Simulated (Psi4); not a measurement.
**M06-L/def2-QZVPPD (density fitting, sweep point 7) run of [BH4]− (SMILES [H][B-]([H])([H])[H])**

What is the energy change on altering one bond length of [BH4]− at M06-L/def2-QZVPPD (density fitting, sweep point 7)? 

The results are computed with Psi4 1.11.

### Step 1. The system as given

[BH4]−: 5 atoms, total charge -1, spin state singlet. SMILES: `[H][B-]([H])([H])[H]`. The coordinates come from a GFN2-xTB relaxation.

Bond lengths: B1–H2 1.229 Å, B1–H3 1.229 Å, B1–H4 1.229 Å, B1–H5 1.229 Å. Angles: H2–B1–H3 109.5°, H2–B1–H4 109.5°, H2–B1–H5 109.5°, H3–B1–H4 109.5°, H3–B1–H5 109.5°, H4–B1–H5 109.5°.

### Step 2. A single-point energy at M06-L/def2-QZVPPD (density fitting, sweep point 7)

Contents of job.dat:

```
memory 1.6 GB

molecule {
  -1 1
  B      0.000000    -0.000190    -0.000050
  H      0.011880    -0.020580     1.229120
  H      1.154650     0.011840    -0.420810
  H     -0.587600     1.007810    -0.387560
  H     -0.578930    -0.998880    -0.420690
  symmetry c1
}

set {
  basis def2-QZVPPD
  puream true
  scf_type df
  dft_radial_points 99
  dft_spherical_points 590
}

e_tot, wfn = energy('m06-l', return_wfn=True)
```

On the command line:

```bash
$ psi4 -i job.dat -o job.out -n 1
```

job.out:

```text
[...]
  Running in c1 symmetry.
[...]
  Nuclear repulsion =   10.192673175633663
[...]
  Multiplicity = 1
[...]
  Nalpha       = 5
  Nbeta        = 5
[...]
    Number of basis functions: 195
[...]
   @DF-RKS iter   1:   -26.93551779923309   -2.74982e-01   3.60071e-03 DIIS/ADIIS
[...]
   @DF-RKS iter   8:   -27.26831793945815   -6.72184e-07   8.98386e-07 DIIS
[...]
    Orbital Energies [Eh]
    ---------------------
    Doubly Occupied:
       1A     -6.323537     2A     -0.221277     3A     -0.030421
       4A     -0.030366     5A     -0.030337
[...]
  @DF-RKS Final Energy:   -27.26831793945815
   => Energetics <=
    Nuclear Repulsion Energy =             10.1926731756336633
    One-Electron Energy =                 -57.8718982078929685
    Two-Electron Energy =                  26.1476681657140837
    DFT Exchange-Correlation Energy =      -5.7367610729129321
    Empirical Dispersion Energy =           0.0000000000000000
    VV10 Nonlocal Energy =                  0.0000000000000000
    Total Energy =                        -27.2683179394581501
[...]
 Multipole Moments:
 ------------------------------------------------------------------------------------
     Multipole            Electronic (a.u.)      Nuclear  (a.u.)        Total (a.u.)
 ------------------------------------------------------------------------------------
 L = 1.  Multiply by 2.5417464519 to convert [e a0] to [Debye]
 Dipole X            :          0.0000391           -0.0000000            0.0000391
 Dipole Y            :         -0.0015327            0.0007126           -0.0008202
 Dipole Z            :         -0.0006317            0.0001950           -0.0004367
 Magnitude           :                                                    0.0009300
[...]
```

Run time: 43 s. Hardware: 1 thread of Intel Xeon Platinum 8488C (Sapphire Rapids), shared host; peak memory 1.2 GiB.

### Step 3. The distorted shape

Contents of calc.in:

```
memory 1.6 GB

molecule m {
  -1 1
  B      0.463146     0.798765     0.336463
  H      0.475026     0.778375     1.565633
  H      1.617796     0.810795    -0.084297
  H     -0.124454     1.806765    -0.051047
  H     -0.578930    -0.998880    -0.420690
  symmetry c1
}

set basis def2-QZVPPD
set puream true
set scf_type df
set dft_radial_points 99
set dft_spherical_points 590

e_tot = energy("m06-l")
print_variables()
```

On the command line:

```bash
$ psi4 calc.in calc.out -n 1
```

calc.out:

```text
[...]
  Running in c1 symmetry.
[...]
  Nuclear repulsion =    8.998392953855452
[...]
  Multiplicity = 1
[...]
  Nalpha       = 5
  Nbeta        = 5
[...]
    Number of basis functions: 195
[...]
   @DF-RKS iter   1:   -26.76465111964833   -2.14143e-01   3.78721e-03 DIIS/ADIIS
[...]
   @DF-RKS iter   9:   -27.19061066225966   -1.88316e-07   3.37880e-07 DIIS
[...]
    Orbital Energies [Eh]
    ---------------------
    Doubly Occupied:
       1A     -6.428391     2A     -0.250588     3A     -0.079424
       4A     -0.079386     5A      0.004857
[...]
  @DF-RKS Final Energy:   -27.19061066225966
   => Energetics <=
    Nuclear Repulsion Energy =              8.9983929538554523
    One-Electron Energy =                 -55.0169647572821603
    Two-Electron Energy =                  24.4241923909495284
    DFT Exchange-Correlation Energy =      -5.5962312497824778
    Empirical Dispersion Energy =           0.0000000000000000
    VV10 Nonlocal Energy =                  0.0000000000000000
    Total Energy =                        -27.1906106622596582
[...]
 Multipole Moments:
 ------------------------------------------------------------------------------------
     Multipole            Electronic (a.u.)      Nuclear  (a.u.)        Total (a.u.)
 ------------------------------------------------------------------------------------
 L = 1.  Multiply by 2.5417464519 to convert [e a0] to [Debye]
 Dipole X            :          1.1456973           -0.3474073            0.7982900
 Dipole Y            :          1.9750982           -0.5985861            1.3765122
 Dipole Z            :          0.8319405           -0.2522244            0.5797161
 Magnitude           :                                                    1.6935535
[...]
```

It took 45 s on 1 thread of Intel Xeon Platinum 8488C (Sapphire Rapids), shared host; peak memory 1.1 GiB.

### Step 4. Results

At M06-L/def2-QZVPPD (density fitting, sweep point 7):

```
                                                              quantity         value
                                             first shape: total energy  -27.26832 Eh
                                              first shape: HOMO energy      -0.83 eV
                                              first shape: LUMO energy       4.33 eV
    first shape: HOMO–LUMO gap (to an unbound level, set by the basis)       5.16 eV
                                         distorted shape: total energy  -27.19061 Eh
                                          distorted shape: HOMO energy       0.13 eV
                                          distorted shape: LUMO energy       3.95 eV
distorted shape: HOMO–LUMO gap (to an unbound level, set by the basis)       3.82 eV
     energy change with the B1–H5 bond stretched from 1.229 to 2.211 Å      2.115 eV
```

**Reading.** With the B1–H5 bond stretched from 1.229 to 2.211 Å the energy rises by 2.11 eV (49 kcal/mol). The first shape isn't relaxed at this level, so the change isn't measured from a minimum. The HOMO (distorted shape) lies at positive energy, 0.13 eV, as semi-local functionals often give for anions; only total energies tell whether the electron is bound.
